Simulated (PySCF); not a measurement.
Complexes of carbon monoxide

Gas-phase complexes of carbon monoxide, each in one structure from a short search with a few starts, optimised by PBE0-D3(BJ)/def2-SVP or PBE0-D3(BJ)/def2-SVPD or PBE0-D3(BJ)/def2-TZVPD; other ways of binding may lie lower. Energies in kcal/mol, PBE0-D3(BJ)/def2-TZVPD, counterpoise-corrected (PySCF): interaction is complex less parts frozen as they stand in it, binding adds what it costs to deform them. Contacts are written partner···carbon monoxide; electrostatic, Pauli and orbital are terms of the uncorrected same energy, whose rest is dispersion or correlation.

19 other partners are left out, for which the search missed the form known or expected to bind best.

Frequency runs check only 6 of the 8 structures; an imaginary mode is left, so that the point isn't a minimum, in the complex with isothiocyanic acid (51i cm⁻¹). 1 further partner within 0.25 kcal/mol of a listed one is not ranked.

Q: Order these partners of carbon monoxide by binding energy, strongest first: beryllium hydride, isothiocyanic acid, chlorine monofluoride, hydrogen fluoride, formaldehyde, bromine monofluoride, fluoroform, hydrogen bromide.

A: beryllium hydride (-9.3), bromine monofluoride (-8.5), chlorine monofluoride (-4.8), hydrogen fluoride (-4.3), hydrogen bromide (-2.1), formaldehyde (-1.6), fluoroform (-1.3), isothiocyanic acid (-1.0).
| partner | contact | distance (Å) | binding | interaction | electrostatic | Pauli | orbital |
| --- | --- | --- | --- | --- | --- | --- | --- |
| beryllium hydride | Be···C | 1.84 | -9.3 | -15.6 | -31.3 | 49.8 | -33.6 |
| bromine monofluoride | Br···C | 2.32 | -8.5 | -9.2 | -29.8 | 53.5 | -32.6 |
| chlorine monofluoride | Cl···C | 1.75 | -4.8 | -11.6 | -113.3 | 259.2 | -157.2 |
| hydrogen fluoride | H···C | 2.01 | -4.3 | -4.4 | -6.0 | 6.5 | -4.7 |
| hydrogen bromide | H···C | 2.37 | -2.1 | -2.1 | -2.9 | 3.3 | -2.1 |
| formaldehyde | O···C | 3.06 | -1.6 | -1.6 | -1.9 | 1.6 | -0.7 |
| fluoroform | H···C | 2.87 | -1.3 | -1.3 | -1.6 | 1.2 | -0.5 |
| isothiocyanic acid | N···C | 3.21 | -1.0 | -1.0 | -0.8 | 1.0 | -0.4 |

Timing: 15 timed runs behind this (inputs of 4 to 7 atoms) took 3 s to 8.9 min of wall time each (median 15 s), on one thread of various AMD EPYC, Arm Neoverse and Intel Xeon processors. The hosts were shared with other jobs, which can slow a run.
